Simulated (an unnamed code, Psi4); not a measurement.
Intermolecular potential of CH4 ··· Br2 (SMILES C and BrBr). Monomers: optimised at B3LYP-D3(BJ) (def2-TZVP), held rigid. Orientation: lowest of the rigid-body minima from ten starts at GFN2-xTB. The monomers approach along the line of their centres of mass (distance R); nothing else relaxes.

- PBE/def2-TZVP, counterpoise-corrected (Psi4)
- SAPT0/jun-cc-pVDZ, frozen core (Psi4)
- M06-2X/def2-TZVP, counterpoise-corrected (Psi4)
- CCSD(T)/aug-cc-pVTZ = CCSD(T) on RHF/aug-cc-pVTZ, cores with 3d frozen, counterpoise-corrected in the unnamed code

Cost and agreement with CCSD(T)/aug-cc-pVTZ over the 12 points of the scan, with CCSD(T)/aug-cc-pVTZ as yardstick. Costs are rough ratios of core time within Psi4 on shared cores, each with its mean field (Kohn-Sham runs search longer for lower solutions than correlated ones do); the miss is the largest difference from CCSD(T) of the interaction energy, in kJ/mol.

Which is the cheapest of these levels that stays within 2.5 kJ/mol of CCSD(T)/aug-cc-pVTZ?

M06-2X/def2-TZVP.

Which of them comes closest to CCSD(T)/aug-cc-pVTZ within 2 times the cost of the cheapest?

SAPT0/jun-cc-pVDZ, 3.51 kJ/mol off at most.

| level | relative cost | largest difference |
|---|---|---|
| PBE/def2-TZVP | 1 | 5.06 |
| SAPT0/jun-cc-pVDZ | 1 | 3.51 |
| M06-2X/def2-TZVP | 4 | 1.54 |

Costs within a factor of two of each other count as equal.
